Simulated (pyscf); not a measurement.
A first-order saddle from PySCF, ωB97X-D3(BJ)/def2-SVP:

```
Si
H 1 1.4796
H 1 1.4884 2 113.53
H 1 1.4946 2 111.07 3 116.87
F 1 1.9156 2 99.12 4 154.52
B 5 1.5233 1 88.84 2 -97.37
F 6 1.3491 5 109.14 1 -105.86
H 6 1.2079 7 119.92 5 131.11
H 6 1.3222 8 108.75 7 -126.24
```

Surface: singlet, charge 0. Lowest wavenumbers (cm⁻¹): 390i, 79, 223, 409, 445.

Task: Name the species on either side of this saddle.

Result: F–BH–F (SMILES FBF) + SiH₄ (SMILES [SiH4]) <-> F–SiH₃ (SMILES F[SiH3]) + H₂B–F (SMILES BF), a four-centre exchange read from left to right: B–F, H–Si broken and F–Si, B–H formed. At CCSD(T)/def2-TZVPP + ΔMP2(QZVPP) it lies +27.4 kcal/mol from the left side and +18.2 kcal/mol from the right (each side as separated species at their lowest minima found). One saddle was located; it need not be the lowest between these sides. The CCSD(T) − MP2 part came from the unnamed code, without density fitting, on the same reference.
